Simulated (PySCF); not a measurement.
Gas-phase reaction: 2 C4H10 (isobutane) = C4H8 (1-butene) + 4 CH3

Energies from PySCF, thermal terms from the rigid-rotor harmonic-oscillator model, ideal gas at 1 bar. The comparison is the NASA 1993 polynomial table, which mixes measured and estimated data. S°(298 K) at PBE0/def2-TZVP differs from the NASA 1993 table for C4H8 (1-butene) (-15 J/mol/K); whether the harmonic model or the table's entry is off was not settled. † marks an energy on the PBE0/def2-TZVP geometry and frequencies; other levels use their own. MP2 freezes the core. 6-31G* has spherical d functions here. Open shells (unrestricted): CH3 (multiplicity 2); the rest are closed-shell singlets. B3LYP is the form with VWN-RPA correlation. MP2 isn't extrapolated to the basis-set limit; its ΔH°(298 K) is 892.3 kJ in def2-SVP and 883.0 kJ in def2-TZVPP. The harmonic model lacks anharmonicity and excited electronic states, which grow with temperature; levels with a mode under 35 cm⁻¹ are left out. Internal rotation in C4H10 (isobutane), C4H8 (1-butene) is treated as a harmonic vibration of one conformer, which makes the entropy rough.

```
level               ΔH°(298 K), kJ  minus table  ΔG°(1200 K), kJ
------------------  --------------  -----------  ---------------
table                        857.0            -            255.7
B3LYP/6-31G*                 833.6        -23.4            228.5
M06-2X/def2-TZVP†            861.6          4.6            264.1
MP2/def2-SVP†                892.3         35.3            294.8
MP2/def2-TZVPP†              883.0         26.0            285.5
PBE/def2-SVP                 887.8         30.8            285.7
PBE0/def2-SVP†               880.7         23.7            283.1
LDA/def2-TZVP†              1048.8        191.8            451.3
ωB97X-V/def2-TZVP†           877.5         20.5            280.0
```
